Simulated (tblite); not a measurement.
# GFN2-xTB run of C2H3NS (SMILES NC=C=S)

Aim: the vertical electron affinity of C2H3NS at GFN2-xTB, from 2 runs. 

The results are computed with tblite 0.8.0.

20 further runs of the same task are left out: 20 set aside as unsound or not needed.

### 1 The molecule

C2H3NS has 7 atoms, charge 0, and is taken as a singlet. SMILES: `NC=C=S`. The shape is that of a GFN2-xTB optimisation. This is one conformer, not always the lowest.

Bond lengths: N1–C2 1.404 Å, C2–C3 1.305 Å, C3–S4 1.566 Å, N1–H5 1.011 Å, N1–H6 1.011 Å, C2–H7 1.083 Å. Angles: N1–C2–C3 126.7°, C2–C3–S4 177.8°, N1–C2–H7 114.9°, C3–C2–H7 118.3°, C2–N1–H5 112.8°, C2–N1–H6 113.0°, H5–N1–H6 111.3°.

### 2 Energy and gradient at GFN2-xTB

input.xyz reads:

```xyz
7
start geometry
N     -0.062290     1.162830    -0.162450
C      0.309390    -0.091960     0.345810
C      0.087130    -1.253510    -0.205430
S     -0.119210    -2.656330    -0.869220
H     -0.730260     1.097540    -0.919050
H     -0.380430     1.801510     0.554030
H      0.895670    -0.060090     1.256300
```

run.py reads:

```python
import json
import numpy as np
from tblite.interface import Calculator
from tblite.interface import symbols_to_numbers

symbols = list(map(str, np.loadtxt("input.xyz", skiprows=2, usecols=0, dtype=str, ndmin=1)))
numbers = np.array(symbols_to_numbers(symbols))
positions = np.loadtxt("input.xyz", skiprows=2, usecols=(1, 2, 3), ndmin=2) / 0.529177210903

xtb = Calculator("GFN2-xTB", numbers, positions, charge=0, uhf=0)
xtb.set("accuracy", 0.1)
xtb.add("spin-polarization", 1.0)
sp = xtb.singlepoint()

print(f"total energy: {sp.get('energy') * 27.211386:.8f} eV")
eps = np.atleast_2d(sp.get("orbital-energies")) * 27.211386
occ = np.atleast_2d(sp.get("orbital-occupations"))
filled = occ.sum(axis=0) if eps.shape[0] == 1 else occ[0]
homo = np.nonzero(filled > 0.5)[0].max()
print("  MO   occupation   energy/eV")
for i in range(max(0, homo - 4), min(eps.shape[1], homo + 5)):
    print(f"{i + 1:4d} {filled[i]:10.4f} {eps[0, i]:12.4f}")
mu = sp.get("dipole") * 2.541746
print(f"dipole: {np.linalg.norm(mu):.4f} D, components " + " ".join(f"{c:.4f}" for c in mu))
q = sp.get("charges")
g = sp.get("gradient")
print("atom     charge      dE/dx        dE/dy        dE/dz   (Eh/bohr)")
for i, s in enumerate(symbols):
    print(f"{s:<2}{i + 1:<3} {q[i]:9.4f} {g[i, 0]:12.7f} {g[i, 1]:12.7f} {g[i, 2]:12.7f}")
print(f"gradient norm {np.linalg.norm(g):.6f} Eh/bohr")
out = {k: np.asarray(sp.get(k)).tolist() for k in ("energy", "gradient", "charges", "dipole", "orbital-energies", "orbital-occupations")}
out.update(symbols=symbols, positions=(positions * 0.529177210903).tolist())
json.dump(out, open("results.json", "w"))
```

Run with:

```
$ python run.py
```

Output:

```text
------------------------------------------------------------
  cycle        total energy    energy error   density error
------------------------------------------------------------
      1     -11.86545434495  -1.2035148E+01   1.5114514E-01
      2     -11.88597035253  -2.0516008E-02   8.0000391E-02
      3     -11.87034455662   1.5625796E-02   6.6124423E-02
      4     -11.89967357799  -2.9329021E-02   1.4507697E-02
      5     -11.89947238086   2.0119713E-04   9.1709465E-03
      6     -11.90010482098  -6.3244012E-04   2.8859749E-03
      7     -11.90012580108  -2.0980101E-05   7.3961086E-04
      8     -11.90012683596  -1.0348800E-06   2.5184048E-04
      9     -11.90012703517  -1.9920730E-07   1.1052578E-04
     10     -11.90012706849  -3.3318983E-08   3.2596688E-05
     11     -11.90012707610  -7.6141831E-09   9.0253771E-06
     12     -11.90012707614  -3.5853986E-11   1.6051385E-06
------------------------------------------------------------

 total:                                   0.008 sec
total energy: -323.81895132 eV
  MO   occupation   energy/eV
   7     1.0000     -13.3509
   8     1.0000     -12.8754
   9     1.0000     -11.8276
  10     1.0000     -11.5431
  11     1.0000      -9.3704
  12     0.0000      -8.0401
  13     0.0000      -5.3475
  14     0.0000      -3.7445
  15     0.0000       0.0114
dipole: 3.0569 D, components -0.8666 2.5720 1.4065
atom     charge      dE/dx        dE/dy        dE/dz   (Eh/bohr)
N 1     -0.2740   -0.0000361   -0.0000225    0.0004359
C 2     -0.0049   -0.0002157    0.0000534   -0.0002595
C 3      0.0410    0.0001576   -0.0000828    0.0000107
S 4     -0.1526   -0.0000492    0.0000699    0.0000247
H 5      0.1564    0.0000320    0.0000419    0.0000623
H 6      0.1607    0.0000870   -0.0001436   -0.0003068
H 7      0.0734    0.0000243    0.0000837    0.0000327
gradient norm 0.000697 Eh/bohr
```

Run time: 0.19 s. Hardware: 1 thread of Intel Xeon at 2.70GHz, shared host.

### 3 The doublet anion, same level

job.py reads:

```python
import json
import numpy as np
from tblite.interface import Calculator
from tblite.interface import symbols_to_numbers

geometry = """
N     -0.062290     1.162830    -0.162450
C      0.309390    -0.091960     0.345810
C      0.087130    -1.253510    -0.205430
S     -0.119210    -2.656330    -0.869220
H     -0.730260     1.097540    -0.919050
H     -0.380430     1.801510     0.554030
H      0.895670    -0.060090     1.256300
"""
lines = [l.split() for l in geometry.strip().splitlines()]
symbols = [l[0] for l in lines]
numbers = np.array(symbols_to_numbers(symbols))
positions = np.array([l[1:4] for l in lines], float) / 0.52917721

tb = Calculator("GFN2-xTB", numbers, positions, charge=-1, uhf=1)
tb.set("verbosity", 0)
tb.set("accuracy", 0.1)
tb.add("spin-polarization", 1.0)
res = tb.singlepoint()

print(f"total energy: {res.get('energy') * 627.5095:.8f} kcal/mol")
eps = np.atleast_2d(res.get("orbital-energies")) * 27.211386
occ = np.atleast_2d(res.get("orbital-occupations"))
filled = occ.sum(axis=0) if eps.shape[0] == 1 else occ[0]
homo = np.nonzero(filled > 0.5)[0].max()
print("  MO   occupation   energy/eV")
for i in range(max(0, homo - 4), min(eps.shape[1], homo + 5)):
    print(f"{i + 1:4d} {filled[i]:10.4f} {eps[0, i]:12.4f}")
mu = res.get("dipole") * 2.541746
print(f"Dipole moment: {np.linalg.norm(mu):.4f} D, components " + " ".join(f"{c:.4f}" for c in mu))
q = res.get("charges")
g = res.get("gradient")
print("atom     charge      dE/dx        dE/dy        dE/dz   (Eh/bohr)")
for i, s in enumerate(symbols):
    print(f"{s:<2}{i + 1:<3} {q[i]:9.4f} {g[i, 0]:12.7f} {g[i, 1]:12.7f} {g[i, 2]:12.7f}")
print(f"gradient norm {np.linalg.norm(g):.6f} Eh/bohr")
out = {k: np.asarray(res.get(k)).tolist() for k in ("energy", "gradient", "charges", "dipole", "orbital-energies", "orbital-occupations")}
out.update(symbols=symbols, positions=(positions * 0.529177210903).tolist())
json.dump(out, open("results.json", "w"))
```

Run with:

```
$ python job.py
```

Output:

```text
total energy: -7575.33746319 kcal/mol
  MO   occupation   energy/eV
   8     1.0000      -6.5698
   9     1.0000      -5.3712
  10     1.0000      -5.0184
  11     1.0000      -3.1110
  12     1.0000      -1.2790
  13     0.0000       1.0787
  14     0.0000       2.3969
  15     0.0000       5.9881
  16     0.0000       5.9900
Dipole moment: 10.3394 D, components -0.9006 9.7712 3.2580
atom     charge      dE/dx        dE/dy        dE/dz   (Eh/bohr)
N 1     -0.3344   -0.0036764   -0.0336280    0.0140712
C 2     -0.0510   -0.0063915    0.0421659   -0.0060323
C 3     -0.0480   -0.0047882   -0.0562617   -0.0219533
S 4     -0.6958    0.0095850    0.0585072    0.0277280
H 5      0.1069    0.0034766    0.0024161   -0.0004397
H 6      0.0887    0.0067303   -0.0026753   -0.0039106
H 7     -0.0664   -0.0049358   -0.0105242   -0.0094632
gradient norm 0.107061 Eh/bohr
```

Wall time 0.22 s (1 thread of Intel Xeon at 2.70GHz, shared host).

### 4 What came out

Level: GFN2-xTB.

| quantity | value |
| --- | --- |
| singlet C2H3NS: total energy | -11.90013 Eh |
| singlet C2H3NS: dipole moment | 3.06 D |
| singlet C2H3NS: HOMO energy | -9.37 eV |
| singlet C2H3NS: LUMO energy | -8.04 eV |
| singlet C2H3NS: HOMO–LUMO gap | 1.33 eV |
| singlet C2H3NS: largest force on an atom | 0.023 eV/Å |
| doublet anion: total energy | -12.07207 Eh |
| doublet anion: HOMO energy (as the program lists it) | -1.28 eV |
| doublet anion: LUMO energy (as the program lists it) | 1.08 eV |
| doublet anion: largest force on an atom | 3.366 eV/Å |
| vertical electron affinity (to the doublet anion) | 4.679 eV |

At fixed nuclei the extra electron is bound by 4.68 eV (451 kJ/mol). A minimal valence basis can't be trusted even for the sign of an electron affinity. No empirical shift is applied, and without it xTB methods put this difference several eV too high. Mulliken charges (singlet C2H3NS) run from -0.27 on N1 to +0.16 on H6. Mulliken charges (doublet anion) run from -0.70 on S4 to +0.11 on H5.
